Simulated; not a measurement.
Saddle point of CH$_{4}$O$_{4}$, singlet (CH₂O₃ ([O][C]([OH])[OH]) + H₂O → CH₂O₃ ([O][C]([OH])[OH]) + H₂O; bonds formed: H1–O7, O5–H6; bonds broken: H1–O2, H6–O7), PBE0-D4/def2-TZVP structure:

```
9
angstrom
H 0.3867 -1.2252 -0.1871
O -0.5368 -0.6766 -0.9002
C -0.6633 0.4416 -0.3474
O -1.5691 1.2674 -0.8525
O 0.0125 0.8332 0.6525
H 0.7609 -0.1758 0.8791
O 1.1243 -1.2592 0.6930
H -1.5488 2.0723 -0.3201
H 2.0336 -1.2777 0.3828
```

Energies are electronic, without zero-point energy. Barriers and step energies count from the start structure reached by relaxing down the imaginary mode; all methods use the PBE0-D4 structures, on which another method's saddle can fall below an end. Basis: def2-TZVPP, with def2-QZVPP for the basis limit; cores frozen in the correlated methods. B3LYP uses VWN-RPA correlation. Extrapolation: Hartree–Fock as exp(−7.88 √X), correlation as X^−2.97.

| method | barrier (kJ/mol) | step energy (kJ/mol) |
| --- | --- | --- |
| SPW92 | 6.7 | 3.7 |
| PBE-D4 | 35.8 | 4.3 |
| BLYP-D4 | 47.8 | 4.1 |
| r2SCAN-D4 | 41.2 | 4.6 |
| B97M-V | 63.7 | 5.0 |
| PBE0-D4 | 47.3 | 4.9 |
| B3LYP-D4 | ? | 4.6 |
| r2SCAN0-D4 | 50.2 | 5.1 |
| BHLYP-D4 | 69.8 | 5.3 |
| CAM-B3LYP-D4 | 54.0 | 4.7 |
| wB97X-V | 57.2 | 5.1 |
| wB97M-V | 59.4 | 5.0 |
| B2PLYP | ? | 4.9 |
| PBE-QIDH | 54.4 | 5.3 |
| RPA on PBE | 58.2 | 5.0 |
| HF | ? | 6.8 |
| MP2 | 54.4 | 5.1 |
| CCSD | 68.8 | 5.2 |
| CCSD(T) | 60.7 | 5.0 |

(1) Fill in the withheld barriers. (Judge from chemistry; the value comes from the calculation.)

T1 diagnostic: at most 0.015.

Results:

(1) The calculation gives: B2PLYP 57.9; HF 105.9; B3LYP-D4 55.4 kJ/mol. Each is the energy of the saddle less that of the start structure, by the same method.

For comparison, the barrier by CCSD(T) at an estimated basis limit (MP2 extrapolated from triple and quadruple zeta, plus CCSD(T) − MP2 in triple zeta) is 62.8 kJ/mol.

Labels in which every atom is bracketed show which atoms are joined, not bond orders.

For scale, one of the runs: CCSD(T)/def2-TZVPP, 211 basis functions, launched by `dft run in.yaml --threads 4 --pin off --events-out ev --progress --plain --max-ram 9574MiB`. Hardware: 4 CPU threads of an Arm Neoverse N1, shared host. Wall time 2.4 min; peak host memory 3.4 GiB.
